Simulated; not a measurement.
This was printed by a script on the DFT code, driven from Python, for a single point in a Gaussian basis of C₃H₆O₃, SMILES CC(O)(O)C=O. What did the script look like? Settings: LC-wPBE, cc-pVDZ basis, multiplicity 1.

`c3h6o3.xyz`
```text
12

C    -0.08990   -0.34010   -1.34630
C     0.23100   -0.13010    0.10370
O     1.54710    0.29180    0.17380
O     0.20440   -1.36740    0.74880
C    -0.67080    0.91950    0.73560
O    -1.28590    0.73280    1.79830
H     0.53310   -1.03770   -1.83500
H     0.01610    0.66030   -1.91810
H    -1.16890   -0.62180   -1.42440
H     1.83450    0.14070    1.13800
H    -0.37300   -1.21400    1.60170
H    -0.70080    1.91070    0.25780
```

```console
$ python energy_c3h6o3.py
E = -9343.969174 eV = -343.3845336 Ha
converged: True  doubts: none
mean field: -343.3845336 Ha, <S^2> = 0.0000, stability: minimum
forces (eV/A)
  C    -2.1081    3.0957   -0.7042
  C     0.7042   -1.4756   -0.3602
  O     1.4432    1.0043    1.9773
  O    -2.5929    0.5435    2.8118
  C    -1.3010   -0.5653    2.8854
  O     1.4850    0.0053   -2.4321
  H     0.9611   -1.2076   -0.3483
  H    -0.0978   -1.3908    0.8246
  H     0.6650   -0.0852   -0.1072
  H    -0.5912    0.2871   -2.0894
  H     1.3644   -0.3874   -2.1566
  H     0.0682    0.1760   -0.3010
dipole (D): -0.091 0.858 -0.304, length 0.915
atom  Mulliken   Lowdin
C       -0.011   -0.004
C       -0.033   -0.524
O       -0.231    0.237
O       -0.253    0.213
C        0.190   -0.147
O       -0.206    0.164
H        0.059    0.006
H        0.050    0.036
H        0.053    0.027
H        0.167   -0.008
H        0.175   -0.002
H        0.040    0.003
HOMO -10.328 eV, LUMO 1.129 eV, gap 11.458 eV
```

One script that gives this output:

The script, `energy_c3h6o3.py`:
```python
from pathlib import Path
import warnings

import dft as az
import numpy as np

warnings.simplefilter("ignore", az.DeckWarning)

molecule = az.Crystal.molecule_from_extxyz("c3h6o3.xyz")

setup = (
    molecule.calculation()
    .basis(gaussian="cc-pVDZ")
    .functional("LC-wPBE")
    .forces()
    .orbitals()
)
result = setup.run(threads=1, pin="off", runs_dir="c3h6o3_runs")
report = result.report

print(f"E = {report['free_energy_ev']:.6f} eV = {report['free_energy_ev'] / 27.211386246:.7f} Ha")
print("converged:", report["converged"], " doubts:", report["published_state_doubts"] or "none")

state = report["mean_field"]["state"]
print(f"mean field: {state['energy']['hartree']:.7f} Ha, <S^2> = {abs(state['spin_squared']):.4f}, stability: {state.get('stability', {}).get('kind')}")

symbols = [site.symbol for site in molecule.cartesian_sites]
print("forces (eV/A)")
for symbol, f in zip(symbols, report["forces_ev_ang"]):
    print(f"  {symbol:2s} {f[0]:9.4f} {f[1]:9.4f} {f[2]:9.4f}")

charges = report["charge_distribution"]
dipole = np.array(charges["dipole_moment_e_ang"]) * 4.803205
print("dipole (D): {:.3f} {:.3f} {:.3f}, length {:.3f}".format(*dipole, np.linalg.norm(dipole)))
print("atom  Mulliken   Lowdin")
for symbol, m, l in zip(symbols, charges["mulliken_charges_e"], charges["lowdin_charges_e"]):
    print(f"{symbol:4s} {m:9.3f} {l:8.3f}")

lines = Path(report["orbitals_path"]).read_text().splitlines()
field_of = lambda key: [line.split("=")[1].strip() for line in lines if line.startswith(key)]
orbitals = [(27.211386 * float(e), s, float(n)) for e, s, n in zip(field_of("Ene="), field_of("Spin="), field_of("Occup="))]
homo = max(e for e, _, n in orbitals if n > 0.5)
lumo = min(e for e, _, n in orbitals if n < 0.5)
print(f"HOMO {homo:.3f} eV, LUMO {lumo:.3f} eV, gap {lumo - homo:.3f} eV")
```

Reading the output:
- Total energies depend on the basis set; only differences at equal settings carry meaning.
- The geometry is a force-field or estimated start, not a minimum of this method, and the basis set is short of its limit.
- The Löwdin charges here are taken after orthogonalising the functions within each atom; they differ from plain Löwdin charges, and their signs can be unphysical.
- Levels such as HOMO and LUMO are orbital energies: with these approximate functionals they aren't the ionisation energy and electron affinity, and their gap isn't the fundamental gap.
- Run time: 6 s on 1 thread of Arm Neoverse V1 (shared host), peak memory 0.26 GiB.
